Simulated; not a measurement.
The same path of BClH2 + H (5 atoms, charge 0, multiplicity 2) was run 3 times with different band settings. Lost on the way: B1–Cl2. Made: Cl2–H5.

These are results of UKS B3LYP-D4/def2-SVP, not measurements.

Relaxed end points:

```xyz
5
Properties=species:S:1:pos:R:3
B 0.000 0.000 -0.162
Cl 0.000 0.000 1.584
H 1.058 0.000 -0.730
H -1.058 0.000 -0.730
H 0.000 0.000 4.737
```

```xyz
5
Properties=species:S:1:pos:R:3
B 0.000 0.000 -0.505
Cl 0.000 0.000 2.974
H 1.087 0.000 -1.018
H -1.087 0.000 -1.018
H 0.000 0.000 4.267
```

Common settings: spring 5.0 eV/Å²; start path through a guess of the saddle point; force threshold 0.05 eV/Å; iteration limit 60; end points relaxed.

| run | movable images | climbing image | optimiser | largest step |
| --- | --- | --- | --- | --- |
| 1 | 5 | yes | quadratic models (default) | default |
| 2 | 5 | yes | lbfgs | 0.02 Å |
| 3 | 6 | no | quadratic models (default) | default |

(1) What does each run give, and how far can it be trusted?

Answers

(1) Run 1: converged after 8 iterations, highest image 1.357 eV above the first end. A vibrational analysis at the climbing image gives 2 clearly imaginary modes (696i, 490i cm⁻¹): a point of higher order, so a lower path passes nearby.
Run 2: converged after 30 iterations, highest image 1.357 eV above the first end. Another band between the same ends (5 images) ends at a top of the same energy, where a vibrational analysis finds 2 clearly imaginary modes.
Run 3: converged after 9 iterations, highest image 1.283 eV above the first end. No image climbed, so the highest image needn't sit at the top of the path.

Wall time of the runs: B3LYP-D4/def2-SVP relaxation (2 runs, 5 atoms), 5.8 to 8 s each; B3LYP-D4/def2-SVP vibrational analysis, 8.6 s; B3LYP-D4/def2-SVP path search (3 runs, 5 atoms), 52 s to 2.7 min each. They ran on one thread of Arm Neoverse V2. Launch command: `dft run input.yaml --threads 1 --pin off --max-ram 2048MiB --backend cpu --events-out ev --progress --plain --runs-dir out`. Each time covers all that its run computed. The hosts were shared, so the times are rough. The program was a development build.
